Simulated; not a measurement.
A barrier at the coupled-cluster level

Start structure (Si2H7Cl, closed shell), relaxed at PBE0-D4/def2-TZVP:

Si1  (-0.952, 1.001, -1.235)
H2  (-0.330, -0.316, -1.507)
H3  (-2.125, 0.848, -0.344)
H4  (0.039, 1.929, -0.645)
Cl5  (-1.594, 1.788, -3.022)
H6  (0.596, -2.371, 0.795)
Si7  (0.997, -1.055, 1.350)
H8  (-0.173, -0.135, 1.322)
H9  (2.091, -0.476, 0.531)
H10  (1.450, -1.215, 2.754)
(Å)

The step: SiH₃Cl ([SiH3][Cl]) + SiH₄ → Si₂H₅Cl ([SiH3][SiH2][Cl]) + H₂; bonds formed: Si1–Si7, H2–H6; bonds broken: Si1–H2, H6–Si7. Program: an electronic-structure code. Basis: def2-TZVPP and def2-QZVPP. Cores are frozen in the correlated methods. Extrapolation: Hartree–Fock as exp(−7.88 √X), correlation as X^−2.97. Energies below are by CCSD(T) at an estimated basis limit (MP2 extrapolated from triple and quadruple zeta, plus CCSD(T) − MP2 in triple zeta).

What are the electronic barrier and the energy of the step, from the start structure to the end structure? (An estimate is asked for; the value comes from the calculation.)

The calculation gives: Barrier 3.210 eV; step energy 0.240 eV (uphill); reverse barrier, their difference, 2.971 eV. Barrier and step energy count from the start structure, the reverse barrier from the end structure.

The saddle point: One imaginary mode of 1222i cm⁻¹.
```tsv
pair	start (Å)	saddle (Å)	end (Å)
Si1–Si7	3.84	2.54	2.34
H2–H6	3.22	1.02	0.75
Si1–H2	1.48	1.83	3.50
H6–Si7	1.48	1.67	4.14
```

Zero-point energy (harmonic, PBE0-D4): ZPE is 1.585 eV at the start and 1.555 eV at the saddle, so the barrier goes from 3.210 to 3.180 eV.

No T1 diagnostic of these runs exceeds 0.012.

Labels in which every atom is bracketed show which atoms are joined, not bond orders.

For scale, one of the runs: CCSD(T)/def2-TZVPP, 224 basis functions, launched by `dft run in.yaml --threads 4 --pin off --events-out ev --progress --plain --max-ram 9574MiB`. Time: 31 s of wall clock on 4 CPU threads of an Arm Neoverse V2; the host was shared. Peak host memory: 3.2 GiB.
